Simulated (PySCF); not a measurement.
**C3H4ClN (3-chloropropionitrile): HF/6-31G(d) (spherical functions, preoptimised minimum)**

Wanted: an optimisation with harmonic vibrations of C3H4ClN (3-chloropropionitrile). Input form: a Python script.

The calculation is run with PySCF 2.14.0.

1 further run of the same task is left out (set aside as unsound or not needed).

## Step 1: Starting point

C3H4ClN has 9 atoms, charge 0, and is taken as a singlet. SMILES: `N#CCCCl`. Geometry: relaxed at GFN2-xTB symmetrised. This is one conformer, not always the lowest. The run starts from this shape.

Bond lengths: N1–C2 1.142 Å, C2–C3 1.444 Å, C3–C4 1.526 Å, C4–Cl5 1.790 Å, C3–H6 1.095 Å, C3–H7 1.093 Å, C4–H8 1.090 Å, C4–H9 1.089 Å. Some angles: N1–C2–C3 179.5°, C2–C3–C4 111.5°, C3–C4–Cl5 110.5°, C2–C3–H6 108.4°, C2–C3–H7 108.6°, C4–C3–H6 109.3°, C4–C3–H7 110.2°, C3–C4–H8 111.3°, C3–C4–H9 110.7°, Cl5–C4–H8 107.1°.

## Step 2: An optimisation with harmonic vibrations at HF/6-31G(d) (spherical functions, preoptimised minimum)

Input file input.py:

```python
# 3-chloropropionitrile
import numpy
from pyscf import gto, symm
from pyscf.hessian import thermo
from pyscf.geomopt.geometric_solver import kernel as optimise

molecule = gto.M(
    atom='''
N      2.161361    -2.769932    -3.144113
C      2.157449    -1.772421    -1.230841
C      2.147472    -0.530059     1.199158
C     -0.535694    -0.174337     2.193815
Cl    -2.250979     1.982238     0.230579
H      3.222593    -1.692656     2.529790
H      3.086703     1.300141     1.005744
H     -1.576404    -1.952059     2.192133
H     -0.507046     0.627833     4.089551
''',
    max_memory=1860,
    basis='6-31g*',
    verbose=3,
    charge=0,
    unit='bohr',
)

mf = molecule.RHF()
mf.conv_tol = 1e-10
converged, mol_eq = optimise(mf, maxsteps=60, convergence_set='GAU_TIGHT')
print('converged:', converged)
print(mol_eq.tostring())

mf.reset(mol_eq)
molecule = mol_eq
mf.kernel()
if not mf.converged:
    mf = mf.newton().run(mf.mo_coeff, mf.mo_occ)
etot = mf.e_tot
print('E(%s) = %.9f' % ('HF', etot))
hess = mf.Hessian().kernel()
modes = thermo.harmonic_analysis(molecule, hess)
print('frequencies (1/cm)', numpy.round(modes['freq_wavenumber'], 1))
symm.geom.TOLERANCE = 1e-3  # for the symmetry number
th = thermo.thermo(mf, modes['freq_au'], 298.15, 101325)
thermo.dump_thermo(molecule, th)
```

Run with:

```console
$ OMP_NUM_THREADS=1 python input.py
```

The log of the run:

```text
convergence_set           GAU_TIGHT
maxiter                   60
----------------------------------------------------------
Custom engine selected.
Bonds will be generated from interatomic distances less than 1.20 times sum of covalent radii
27 internal coordinates being used (instead of 27 Cartesians)
Internal coordinate system (atoms numbered from 1):
Distance 1-2
Distance 2-3
Distance 3-4
Distance 3-6
Distance 3-7
Distance 4-5
Distance 4-8
Distance 4-9
Angle 2-3-4
Angle 2-3-6
Angle 2-3-7
Angle 4-3-6
Angle 4-3-7
Angle 6-3-7
Angle 3-4-5
Angle 3-4-8
Angle 3-4-9
Angle 5-4-8
Angle 5-4-9
Angle 8-4-9
LinearAngleX 1-2-3
LinearAngleY 1-2-3
Dihedral 2-3-4-5
Dihedral 2-3-4-8
Dihedral 2-3-4-9
Dihedral 6-3-4-5
Dihedral 6-3-4-8
Dihedral 6-3-4-9
Dihedral 7-3-4-5
Dihedral 7-3-4-8
Dihedral 7-3-4-9
Translation-X 1-9
Translation-Y 1-9
Translation-Z 1-9
Rotation-A 1-9
Rotation-B 1-9
Rotation-C 1-9
> ===== Optimization Info: ====
> Job type: Energy minimization
> Maximum number of optimization cycles: 60
> Initial / maximum trust radius (Angstrom): 0.100 / 0.300
> Convergence Criteria:
> Will converge when all 5 criteria are reached:
>  |Delta-E| < 1.00e-06
>  RMS-Grad  < 1.00e-05
>  Max-Grad  < 1.50e-05
>  RMS-Disp  < 4.00e-05
>  Max-Disp  < 6.00e-05
> === End Optimization Info ===

[... 8 lines left out ...]
converged SCF energy = -629.854775229085
[... 9 lines left out ...]
Step    0 : Gradient = 1.804e-02/4.201e-02 (rms/max) Energy = -629.8547752291
[... 10 lines left out ...]
converged SCF energy = -629.856096950245
[... 20 lines left out ...]
converged SCF energy = -629.856134817526
[... 20 lines left out ...]
converged SCF energy = -629.85613795843
[... 20 lines left out ...]
converged SCF energy = -629.856138812385
[... 20 lines left out ...]
converged SCF energy = -629.856139066775
[... 20 lines left out ...]
converged SCF energy = -629.856139171397
[... 20 lines left out ...]
converged SCF energy = -629.856139226119
[... 20 lines left out ...]
converged SCF energy = -629.856139246459
[... 20 lines left out ...]
converged SCF energy = -629.856139251598
[... 12 lines left out ...]
Geometry optimization cycle 11
Cartesian coordinates (Angstrom)
 Atom        New coordinates             dX        dY        dZ
   N   1.202132  -1.503660  -1.673579   -0.000014  0.000007 -0.000001
   C   1.162482  -0.959327  -0.679157    0.000015 -0.000001  0.000005
   C   1.122656  -0.276046   0.623195    0.000005  0.000002  0.000007
[... 5 lines of this table left out ...]
   H  -0.248604   0.314489   2.160404   -0.000012 -0.000005 -0.000006
converged SCF energy = -629.856139252166
--------------- RHF_Scanner gradients ---------------
         x                y                z
0 N     0.0000000299     0.0000001482    -0.0000008304
1 C     0.0000001897    -0.0000005154     0.0000007982
2 C    -0.0000024849     0.0000007139     0.0000004372
[... 5 lines of this table left out ...]
8 H     0.0000000506     0.0000006188     0.0000003237
----------------------------------------------
cycle 11: E = -629.856139252  dE = -5.68207e-10  norm(grad) = 5.16663e-06
Step   10 : Displace = 1.530e-05/2.504e-05 (rms/max) Trust = 3.000e-01 (=) Grad = 1.722e-06/3.535e-06 (rms/max) E (change) = -629.8561392522 (-5.682e-10) Quality = 1.242
Hessian Eigenvalues: 4.26997e-03 4.99013e-02 4.99999e-02 ... 3.64913e-01 4.07878e-01 1.43893e+00
Converged! =D

converged: True
N           1.20213226       -1.50366005       -1.67357903
C           1.16248249       -0.95932743       -0.67915705
C           1.12265607       -0.27604551        0.62319505
[... 5 lines of this table left out ...]
H          -0.24860420        0.31448910        2.16040364
converged SCF energy = -629.856139252163
E(HF) = -629.856139252
frequencies (1/cm) [ 102.6  218.8  347.2  425.6  614.8  732.5  872.7 1020.2 1083.2 1139.
 1309.  1374.4 1479.5 1513.5 1611.8 1634.4 2622.8 3237.3 3288.6 3297.6
 3357.9]
temperature 298.1500 [K]
pressure 101325.00 [Pa]
Rotational constants [GHz] 8.46518 2.25820 1.90042
Symmetry number 1
Zero-point energy (ZPE) 0.07127 [Eh]   187116.852 [J/mol]
                           tot       elec      trans        rot        vib
Entropy [J/mol/K]       311.862      0.000    164.800    111.227     35.835
Cv [J/mol/K]             68.749      0.000     12.472     12.472     43.806
Cp [J/mol/K]             77.063      0.000     20.786     12.472     43.806
Internal energy [J/mol]                      3718.434   3718.434 193260.868
Internal energy [Eh]   -629.77970  -629.85614
Enthalpy [J/mol]                             6197.391   3718.434 193260.868
Enthalpy [Eh]          -629.77875
Gibbs free energy [J/mol]                  -42937.621 -29443.861 182576.558
Gibbs free energy [Eh] -629.81417
```

Run time: 2.4 min. Hardware: 1 thread of Arm Neoverse V1, shared host; peak memory 0.19 GiB.

## Step 3: Results

Level: HF/6-31G* (spherical functions, preoptimised minimum).

| quantity | value |
| --- | --- |
| total energy | -629.85614 Eh |
| dipole moment | 4.67 D |
| HOMO energy | -12.25 eV |
| LUMO energy | 4.56 eV |
| HOMO–LUMO gap | 16.82 eV |
| lowest harmonic wavenumber | 103 cm⁻¹ |
| highest harmonic wavenumber | 3358 cm⁻¹ |
| zero-point energy | 187.1 kJ/mol |
| ideal-gas entropy at 298.15 K (symmetry number 1 as used) | 74.5 cal/(mol K) |

**Reading.** At the final geometry: Bond lengths: N1–C2 1.134 Å, C2–C3 1.471 Å, C3–C4 1.525 Å, C4–Cl5 1.785 Å, C3–H6 1.085 Å, C3–H7 1.082 Å, C4–H8 1.078 Å, C4–H9 1.079 Å. Some angles: N1–C2–C3 178.9°, C2–C3–C4 113.2°, C3–C4–Cl5 112.1°, C2–C3–H6 107.9°, C2–C3–H7 108.8°, C4–C3–H6 108.6°, C4–C3–H7 110.5°, C3–C4–H8 111.4°, C3–C4–H9 109.6°, Cl5–C4–H8 107.3°. All 21 modes are real, so the shape is a minimum at this level. Mulliken charges run from -0.40 on C4 to +0.26 on C2; they depend strongly on the basis.
